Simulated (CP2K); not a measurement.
**UPBE/cc-pVTZ run of BN (boron nitride)**

Aim: the energy change on altering one bond length of BN (boron nitride) at UPBE/cc-pVTZ, from 2 runs. 

The calculation is run with CP2K 2026.2.

8 further runs of the same task are left out: 7 that didn't finish, 1 set aside as unsound or not needed.

**1. The system as given**

BN: 2 atoms, total charge 0, spin state triplet. As SMILES, `B#N`. Geometry: relaxed at PBE0-D4/def2-TZVP.

Bond lengths: B1–N2 1.315 Å.

**2. The energy at UPBE/cc-pVTZ**

File run.inp:

```
&GLOBAL
  PROJECT_NAME run
  RUN_TYPE ENERGY
  PRINT_LEVEL MEDIUM
&END

&FORCE_EVAL
  METHOD Quickstep
  &DFT
    BASIS_SET_FILE_NAME ./cc_pvtz.basis
    POTENTIAL_FILE_NAME POTENTIAL
    CHARGE 0
    MULTIPLICITY 3
    UKS T
    &QS
      METHOD GAPW
      EPS_DEFAULT 1.0E-10
    &END
    &MGRID
      CUTOFF 280
      REL_CUTOFF 50
      NGRIDS 4
    &END
    &POISSON
      PERIODIC NONE
      POISSON_SOLVER MULTIPOLE
    &END
    &SCF
      SCF_GUESS ATOMIC
      EPS_SCF 1.0E-06
      MAX_SCF 40
      &OT ON
        MINIMIZER DIIS
        PRECONDITIONER FULL_ALL
      &END
      &OUTER_SCF
        EPS_SCF 1.0E-06
        MAX_SCF 10
      &END
    &END
    &XC
      &XC_FUNCTIONAL
        &GGA_X_PBE
        &END
        &GGA_C_PBE
        &END
      &END
    &END
    &PRINT
      &MOMENTS
        PERIODIC F
        REFERENCE COM
        MAX_MOMENT 1
      &END
      &MO_CUBES
        NLUMO 1
        NHOMO -1
        WRITE_CUBE F
      &END
      &LOWDIN ON
      &END
      &HIRSHFELD OFF
      &END
      &MO_MOLDEN ON
        NDIGITS 8
        NLUMO 1
      &END
    &END
  &END
  &SUBSYS
    &CELL
      ABC [angstrom] 7 7 8.3
      PERIODIC NONE
    &END
    &COORD
      B      0.000000     0.000000    -0.023520
      N      0.000000     0.000000     1.291950
    &END
    &TOPOLOGY
      &CENTER_COORDINATES
      &END
    &END
    &KIND B
      BASIS_SET cc-pVTZ
      POTENTIAL ALL
      LEBEDEV_GRID 194
      RADIAL_GRID 100
    &END
    &KIND N
      BASIS_SET cc-pVTZ
      POTENTIAL ALL
      LEBEDEV_GRID 194
      RADIAL_GRID 100
    &END
  &END
&END
```

Command:

```bash
OMP_NUM_THREADS=1 cp2k.psmp run.inp > run.out
```

Log:

```text
CP2K| version string:                                       CP2K version 2026.2
[...]
 GLOBAL| Method name                                                        CP2K
[...]
 GLOBAL| Run type                                                         ENERGY
[...]
 DFT| Spin unrestricted (spin-polarized) Kohn-Sham calculation               UKS
 DFT| Multiplicity                                                             3
[...]
 DFT| Charge                                                                   0
[...]
 FUNCTIONAL| GGA_X_PBE:
[...]
 FUNCTIONAL| GGA_C_PBE:
[...]
 QS| Method:                                                                GAPW
[...]
 QS| Density cutoff [a.u.]:                                                140.0
[...]
 QS| Relative density cutoff [a.u.]:                                        25.0
[...]
                             - Atoms:                                          2
[...]
                             - Spherical basis functions:                     60
[...]
 Number of electrons:                                                          7
[...]
     1 OT DIIS     0.15E+00    0.7     0.13113299       -76.5878852588 -7.66E+01
[...]
    21 OT SD       0.15E+00    0.7     0.00000042       -79.3344226239  8.23E-07
  *** SCF run converged in    21 steps ***
[...]
  Overlap energy of the core charge distribution:               0.00002630644325
  Self energy of the core charge distribution:                -64.05191455199152
  Core Hamiltonian energy:                                    -14.12686494849592
  Hartree energy:                                              16.39333397890667
  Exchange-correlation energy:                                 -3.54905057500141
[...]
                     Mulliken Population Analysis
 #  Atom  Element  Kind  Atomic population (alpha,beta) Net charge  Spin moment
       1     B        1         3.069636     1.881167     0.049197     1.188469
       2     N        2         3.930364     3.118832    -0.049196     0.811532
 # Total charge and spin        7.000000     4.999999     0.000001     2.000001
[...]
  Dipole moment [Debye]
    X=  0.2495307E-05 Y= -0.2347087E-05 Z= -0.1761320E+01  Total=      1.7613197
[...]
 HOMO - LUMO gap [eV] :    0.664586
 ENERGY| Total FORCE_EVAL ( QS ) energy [hartree]            -79.334422623853371
[...]
```

Wall time 73 s (1 thread of Arm Neoverse V2, shared host); peak memory 0.38 GiB.

**3. The distorted shape at the same level**

File molecule.xyz:

```xyz
2

B      0.000000     0.000000    -1.602050
N      0.000000     0.000000     1.291950
```

File job.inp:

```
&global
    project job
    run_type ENERGY
    print_level MEDIUM
&end

&force_eval
    method QS
    &dft
        basis_set_file_name ./cc_pvtz.basis
        potential_file_name POTENTIAL
        multiplicity 3
        uks T
        &qs
            method GAPW
            eps_default 1.0E-10
        &end
        &mgrid
            cutoff 280
            rel_cutoff 50
            ngrids 4
        &end
        ! no periodic images
        &poisson
            periodic NONE
            poisson_solver MULTIPOLE
        &end
        ! self-consistent field
        &scf
            scf_guess ATOMIC
            eps_scf 1.0E-06
            max_scf 40
            &ot
                minimizer CG
                preconditioner FULL_SINGLE_INVERSE
                linesearch 3PNT
            &end
            &outer_scf
                eps_scf 1.0E-06
                max_scf 10
            &end
        &end
        &xc
            &xc_functional
                &gga_x_pbe
                &end
                &gga_c_pbe
                &end
            &end
        &end
        ! extra output
        &print
            &moments
                periodic F
                reference COM
                max_moment 1
            &end
            &mo_cubes
                nlumo 1
                nhomo -1
                write_cube F
            &end
            &lowdin ON
            &end
            &hirshfeld OFF
            &end
        &end
    &end
    ! atoms, cell and kinds
    &subsys
        &cell
            abc 7 7 9.9
            periodic NONE
        &end
        &topology
            coord_file_name molecule.xyz
            coord_file_format XYZ
            &center_coordinates
            &end
        &end
        &kind B
            basis_set cc-pVTZ
            potential ALL
            lebedev_grid 194
            radial_grid 100
        &end
        &kind N
            basis_set cc-pVTZ
            potential ALL
            lebedev_grid 194
            radial_grid 100
        &end
    &end
&end
```

Command:

```bash
OMP_NUM_THREADS=1 cp2k.psmp -i job.inp > job.out 2>&1
```

Log:

```text
CP2K| version string:                                       CP2K version 2026.2
[...]
 GLOBAL| Method name                                                        CP2K
[...]
 GLOBAL| Run type                                                         ENERGY
[...]
 DFT| Spin unrestricted (spin-polarized) Kohn-Sham calculation               UKS
 DFT| Multiplicity                                                             3
[...]
 DFT| Charge                                                                   0
[...]
 FUNCTIONAL| GGA_X_PBE:
[...]
 FUNCTIONAL| GGA_C_PBE:
[...]
 QS| Method:                                                                GAPW
[...]
 QS| Density cutoff [a.u.]:                                                140.0
[...]
 QS| Relative density cutoff [a.u.]:                                        25.0
[...]
                             - Atoms:                                          2
[...]
                             - Spherical basis functions:                     60
[...]
 Number of electrons:                                                          7
[...]
     1 OT CG       0.64E-01    0.7     0.43552840       -69.5060110691 -6.95E+01
[...]
    37 OT CG       0.52E-02    0.7     0.00000100       -79.1583942477 -3.92E-12
  *** SCF run converged in    37 steps ***
[...]
  Overlap energy of the core charge distribution:               0.00000000000000
  Self energy of the core charge distribution:                -64.05191455199152
  Core Hamiltonian energy:                                    -14.57177392092622
  Hartree energy:                                              16.93250141121876
  Exchange-correlation energy:                                 -3.35975919158568
[...]
                     Mulliken Population Analysis
 #  Atom  Element  Kind  Atomic population (alpha,beta) Net charge  Spin moment
       1     B        1         2.074461     2.777412     0.148126    -0.702951
       2     N        2         4.925539     2.222588    -0.148126     2.702951
 # Total charge and spin        7.000000     5.000000     0.000000     2.000000
[...]
  Dipole moment [Debye]
    X=  0.7515033E-06 Y= -0.1883851E-05 Z= -0.1971525E+01  Total=      1.9715249
[...]
 HOMO - LUMO gap [eV] :    0.694927
 ENERGY| Total FORCE_EVAL ( QS ) energy [hartree]            -79.158394247722768
[...]
```

Run time: 5.8 min. Hardware: 1 thread of Arm Neoverse V2, shared host; peak memory 0.4 GiB.

**4. Outcome**

Level: UPBE/cc-pVTZ.

| quantity | value |
| --- | --- |
| first shape: total energy | -79.33442 Eh |
| first shape: dipole moment | 1.76 D |
| first shape: HOMO energy (highest over α and β) | -7.32 eV |
| first shape: LUMO energy (lowest over α and β) | -6.66 eV |
| first shape: ⟨S²⟩ | 2.004 |
| distorted shape: total energy | -79.15839 Eh |
| distorted shape: dipole moment | 1.97 D |
| distorted shape: HOMO energy (highest over α and β) | -4.95 eV |
| distorted shape: LUMO energy (lowest over α and β) | -4.25 eV |
| distorted shape: ⟨S²⟩ | 2.556 |
| energy change with the B1–N2 bond stretched from 1.315 to 2.894 Å | 4.790 eV |

**Reading.** With the B1–N2 bond stretched from 1.315 to 2.894 Å the energy rises by 4.79 eV (462 kJ/mol). The first shape isn't relaxed at this level, so the change isn't measured from a minimum. ⟨S²⟩ (distorted shape) is 2.56 where a pure triplet has 2.00: the reference is spin-contaminated.
